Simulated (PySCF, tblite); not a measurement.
# H12N3O+, an ion with solvent molecules as drawn: NMR shifts, interaction energy, spin-spin couplings and core binding energies, part 4 of 4

tblite 0.8.0 and PySCF 2.14.0. Atoms count from 0, parts from 1. Earlier steps stand in the parts before.

## 8. Core-electron binding energies: SCAN, X2C

The job: settings as JSON, then the geometry in Å.

```
{"job": {"kind": "xps", "holes": 3}, "charge": 1, "multiplicity": 1, "parts": [{"atoms": "0-3", "charge": 1, "multiplicity": 1}, {"atoms": "4-7", "charge": 0, "multiplicity": 1}, {"atoms": "8-11", "charge": 0, "multiplicity": 1}, {"atoms": "12-15", "charge": 0, "multiplicity": 1}]}
O     -0.058169     0.348615    -0.084822
H     -1.266716    -0.507746    -0.594258
H     -0.026274     1.304567     0.243582
H      0.798936    -0.042903     0.102569
N     -2.087147    -1.094680    -0.957228
H     -2.229518    -1.894453    -0.340335
H     -2.937155    -0.531149    -0.944826
H     -1.894791    -1.437663    -1.963718
N      0.062515     2.888974     0.797859
H     -0.693628     3.135776     1.433428
H      0.928298     3.056649     1.307310
H      0.040370     3.569051     0.040390
N     -1.560074    -1.950012    -3.551131
H     -1.017581    -1.254407    -4.061377
H     -1.016959    -2.811757    -3.582595
H     -2.396374    -2.122588    -4.107300
```

Method: delta-SCF UKS SCAN, pcX-2 on the ionised atom, pcseg-1 elsewhere, spin-free X2C.

What it wrote:

```text
ground state, core basis on atom 0 (O), 147 functions
  cycle   1  E = -246.41145973  |g| = 8.77e-01
  cycle   2  E = -246.17735491  |g| = 1.42e+00
  cycle   3  E = -246.54438253  |g| = 1.37e-01
  cycle   4  E = -246.54720088  |g| = 5.44e-02
  cycle   5  E = -246.54779451  |g| = 8.57e-03
  cycle   6  E = -246.54779685  |g| = 7.19e-03
  cycle   7  E = -246.54780659  |g| = 6.59e-04
  cycle   8  E = -246.54780807  |g| = 1.77e-04
  E(ground) = -246.55900208 Eh
hole in O 1s of atom 0
  cycle   1  E = -225.82011617  |g| = 2.21e+00
  cycle   2  E = -224.73234091  |g| = 2.35e+00
  cycle   3  E = -226.42423253  |g| = 6.83e-01
  cycle   4  E = -226.56184426  |g| = 3.50e-01
  cycle   5  E = -226.61274421  |g| = 7.33e-02
  cycle   6  E = -226.61468762  |g| = 3.11e-02
  cycle   7  E = -226.61510314  |g| = 8.21e-03
  cycle   8  E = -226.61514004  |g| = 1.96e-03
  cycle   9  E = -226.61514376  |g| = 1.39e-03
  cycle  10  E = -226.61514412  |g| = 6.19e-04
  cycle  11  E = -226.61514512  |g| = 1.79e-04
  E(ion) = -226.62901525 Eh   <S^2> = 0.7621   hole on atom = 1.000   binding energy = 542.323 eV
ground state, core basis on atom 4 (N), 147 functions
  cycle   1  E = -246.52957515  |g| = 7.35e-02
  cycle   2  E = -246.52949961  |g| = 2.85e-02
  cycle   3  E = -246.52944348  |g| = 3.33e-02
  cycle   4  E = -246.52964505  |g| = 1.96e-03
  cycle   5  E = -246.52964455  |g| = 2.10e-04
  E(ground) = -246.54161974 Eh
hole in N 1s of atom 4
  cycle   1  E = -230.72640023  |g| = 1.85e+00
  cycle   2  E = -227.95046290  |g| = 2.53e+00
  cycle   3  E = -231.03610280  |g| = 8.89e-01
  cycle   4  E = -231.35710986  |g| = 2.97e-01
  cycle   5  E = -231.39136319  |g| = 9.79e-02
  cycle   6  E = -231.39442906  |g| = 4.61e-02
  cycle   7  E = -231.39521048  |g| = 1.23e-02
  cycle   8  E = -231.39527225  |g| = 1.86e-03
  cycle   9  E = -231.39527428  |g| = 1.36e-03
  cycle  10  E = -231.39527579  |g| = 6.57e-04
  cycle  11  E = -231.39527551  |g| = 2.07e-04
  E(ion) = -231.40739526 Eh   <S^2> = 0.7643   hole on atom = 1.000   binding energy = 411.823 eV
ground state, core basis on atom 8 (N), 147 functions
  cycle   1  E = -246.52921909  |g| = 7.24e-02
  cycle   2  E = -246.52921121  |g| = 1.39e-02
  cycle   3  E = -246.52916874  |g| = 2.02e-02
  cycle   4  E = -246.52924829  |g| = 1.04e-03
  cycle   5  E = -246.52924945  |g| = 4.95e-04
  E(ground) = -246.54147051 Eh
hole in N 1s of atom 8
  cycle   1  E = -230.81236807  |g| = 1.84e+00
  cycle   2  E = -228.51885366  |g| = 2.27e+00
  cycle   3  E = -231.13329377  |g| = 8.89e-01
  cycle   4  E = -231.44776779  |g| = 2.79e-01
  cycle   5  E = -231.47496783  |g| = 1.08e-01
  cycle   6  E = -231.47922025  |g| = 4.01e-02
  cycle   7  E = -231.47985910  |g| = 1.12e-02
  cycle   8  E = -231.47991443  |g| = 2.31e-03
  cycle   9  E = -231.47991583  |g| = 1.58e-03
  cycle  10  E = -231.47991658  |g| = 3.50e-04
  E(ion) = -231.49160051 Eh   <S^2> = 0.7637   hole on atom = 1.000   binding energy = 409.528 eV

== part 1 alone, relaxed ==
ground state, core basis on atom 0 (O), 60 functions
  cycle   1  E = -76.72568036  |g| = 4.25e-01
  cycle   2  E = -76.70536638  |g| = 5.46e-01
  cycle   3  E = -76.75125564  |g| = 5.35e-02
  cycle   4  E = -76.75168922  |g| = 6.72e-03
  cycle   5  E = -76.75169548  |g| = 4.35e-04
  E(ground) = -76.75028455 Eh
hole in O 1s of atom 0
  cycle   1  E = -55.71645656  |g| = 2.19e+00
  cycle   2  E = -55.62304075  |g| = 1.92e+00
  cycle   3  E = -56.44245044  |g| = 2.66e-01
  cycle   4  E = -56.45612734  |g| = 1.54e-02
  cycle   5  E = -56.45619171  |g| = 4.30e-03
  cycle   6  E = -56.45619928  |g| = 1.33e-03
  cycle   7  E = -56.45619991  |g| = 2.63e-04
  E(ion) = -56.45616755 Eh   <S^2> = 0.7601   hole on atom = 1.000   binding energy = 552.231 eV

== part 2 alone, relaxed ==
ground state, core basis on atom 0 (N), 60 functions
  cycle   1  E = -56.53554776  |g| = 4.41e-01
  cycle   2  E = -56.47620662  |g| = 6.95e-01
  cycle   3  E = -56.57730561  |g| = 2.60e-02
  cycle   4  E = -56.57738267  |g| = 5.71e-03
  cycle   5  E = -56.57738600  |g| = 1.53e-03
  cycle   6  E = -56.57738648  |g| = 3.08e-05
  E(ground) = -56.57676457 Eh
hole in N 1s of atom 0
  cycle   1  E = -41.01427184  |g| = 1.84e+00
  cycle   2  E = -40.68940938  |g| = 1.86e+00
  cycle   3  E = -41.65373145  |g| = 2.82e-01
  cycle   4  E = -41.67430341  |g| = 1.72e-02
  cycle   5  E = -41.67439614  |g| = 6.99e-03
  cycle   6  E = -41.67441763  |g| = 1.61e-03
  cycle   7  E = -41.67442009  |g| = 5.38e-04
  cycle   8  E = -41.67442048  |g| = 1.10e-04
  E(ion) = -41.67333228 Eh   <S^2> = 0.7639   hole on atom = 1.000   binding energy = 405.543 eV
```

Wall time 21 s (1 thread of Intel Xeon Platinum 8488C, shared host); peak memory 0.52 GiB.

The holes in one table. −ε is the ground-state orbital energy:

```
     hole  stands for  ΔSCF (eV)  −ε (eV)   ⟨S²⟩
O1s on O0          O0     542.32    520.0  0.762
N1s on N4          N4     411.82    391.9  0.764
N1s on N8          N8     409.53    389.5  0.764
```

## 9. Side by side

Energies in kcal/mol, with wall time:

```
                   run  counterpoise  BSSE  electrostatic  Pauli  orbital  dispersion   time
wB97M-D3(BJ)/def2-SVPD        -168.1  3.57         -110.9  114.4   -171.9       -3.33  2 min
 PBE0-D3(BJ)/def2-SVPD        -174.3  3.47         -111.4  110.3   -174.6       -2.00   30 s
```

## 10. Outcome

This closing draws on all 4 parts.

| quantity | value |
| --- | --- |
| binding energy (GFN2-xTB) | -91.86 kcal/mol (rough: tight binding is poor for bare ions) |
| point group | C1 |
| rotational constants (main isotopes) | 8.64, 1.09, 1.05 GHz |
| shieldings of H (PBE0/pcSseg-1) | H7 17.5, H1 18.4, H2 20.1, H5 28.7, H6 28.7, H13 30.1, H15 30.1, H14 30.1 ppm and more |
| interaction energy, counterpoise (wB97M-D3(BJ)/def2-SVPD) | -168.1 kcal/mol |
| superposition error | 3.57 kcal/mol |
| binding energy (with deformation) | -98.98 kcal/mol |
| largest coupling of the table (B3LYP/pcJ-1) | ¹J(O,H) O0–H3, -89.9 Hz |
| N1s binding energies, SCAN/pcX-2 (standing for 2 of 3 atoms) | N4 411.82, N8 409.53 eV |
| O1s binding energies, SCAN/pcX-2 | O0 542.32 eV |
| range of the interaction energy over the runs of this table | -174.3 to -168.1 kcal/mol |

What this shows: In the structure that the search hands on, at its xTB geometry, the leading contact, judged by the atoms' radii, is H1···N4 (bond, 1.07 Å). Further contacts there: H7···N12 (hydrogen bond, 1.53 Å), H2···N8 (hydrogen bond, 1.66 Å). A later relaxation moves these distances. Shifts at one fixed geometry are not the observed spectrum, which averages over the motion. At PBE0/pcSseg-1: Shielding is most anisotropic at O0 (span 101 ppm, paramagnetic term -91 ppm). At this geometry H1 has moved to N4 of another part (1.07 Å), so this energy is mostly that of cutting a chemical bond between strained fragments, not an intermolecular interaction. The parts are strongly deformed in the cluster, so the interaction energy holds bonds cut by the partition and is not to be read as the attraction of intact molecules. N4 binds its N1s electron 2.30 eV more tightly than N8. Only 2 of the 3 N atoms are covered by sound results. The interaction energy runs from -174.3 (PBE0-D3(BJ)/def2-SVPD) to -168.1 kcal/mol (wB97M-D3(BJ)/def2-SVPD).
